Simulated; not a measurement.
Input file:

```yaml
crystal:
  periodic: [false, false, false]
  atoms:
    - {symbol: F, position_ang: [0.000000, 0.000000, -1.903100]}
    - {symbol: Al, position_ang: [0.000000, 0.000000, -0.254900]}
    - {symbol: Ge, position_ang: [0.000000, 0.000000, 2.158000]}
basis:
  gaussian: {orbitals: STO-3G, point_charges: [{charge: 1.00, position_ang: [3.395, 0.562, 0.659]}]}
magnetization: {spin_polarized: false, initial_magnetization: 1}
correlation: {method: fic_mrcisd_q, electrons: outside_noble_gas, active_space: {window: {electrons: 6, orbitals: 6}}}
```

```sh
$ dft run in.yaml --threads 1 --pin off --events-out ev --progress --plain --max-ram 2393MiB
```

How does this run end?

Refused. The input was made wrong on purpose (multiplicity of wrong parity), so the run isn't a sound calculation of what was asked.
```
Error: a molecule whose nuclei and cores have a total charge of 54 cannot have a net charge of 0 together with 1 unpaired electrons
```

Time and hardware: the run behind this (3 atoms in its input) lasted 0.03 s of wall time on one thread of Arm Neoverse N1. The host was shared, so the time is rough. The program was a development build.
